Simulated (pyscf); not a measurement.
## Routes from H₂N–SiH(Cl)–Cl (SMILES N[SiH](Cl)Cl) + NH₃ (SMILES N)

Candidate steps break at most two bonds and form at most two. Each was searched with GFN2-xTB (tblite) first. Structures and frequencies: ωB97X-D3(BJ)/def2-SVP in PySCF. Energies: ωB97M-D3(BJ)/def2-TZVP, eV, from the separated reactants, singlet surface; ΔG‡ with ideal gas, 1 atm, RRHO with modes under 100 cm⁻¹ raised to 100, one conformer, R ln 2 for chiral ones without a mode under 150 cm⁻¹.

| products | type | ΔE‡ | ΔE | ΔG‡ 298 K | ΔG‡ 900 K | ν‡ (cm⁻¹) |
|---|---|---|---|---|---|---|
| H₂N–SiH(NH₂)–Cl + HCl | four-centre exchange | 0.39 | +0.33 | 0.94 | 1.99 | 167i |
| H₂N–SiH(Cl)–Cl + NH₃ | four-centre exchange | 1.03 | 0.00 | 1.50 | 2.53 | 1285i |
| H₂N–Si(NH₂)(Cl)–Cl + H₂ | four-centre exchange | 1.34 | -0.59 | 1.77 | 2.79 | 1482i |

Row 1: On the reactant side the descent ends in an adduct with a N–Si contact (not fully relaxed), 0.13 eV over the separated species and 0.28 eV under the saddle at ωB97X-D3(BJ)/def2-TZVP. On the product side the descent ends in a complex, 0.34 eV under the separated species and 0.36 eV under the saddle at ωB97X-D3(BJ)/def2-TZVP. Row 2: On the reactant side the descent ends in an adduct with a N–Si contact, 0.19 eV under the separated species and 1.19 eV under the saddle at ωB97X-D3(BJ)/def2-TZVP. On the product side the descent ends in an adduct with a N–Si contact, 0.30 eV under the separated species and 1.30 eV under the saddle at ωB97X-D3(BJ)/def2-TZVP. 

Plain bond fissions and candidates not yet searched are not listed, and one of them may be faster. Each barrier is that of the saddle found; lower ones may exist.
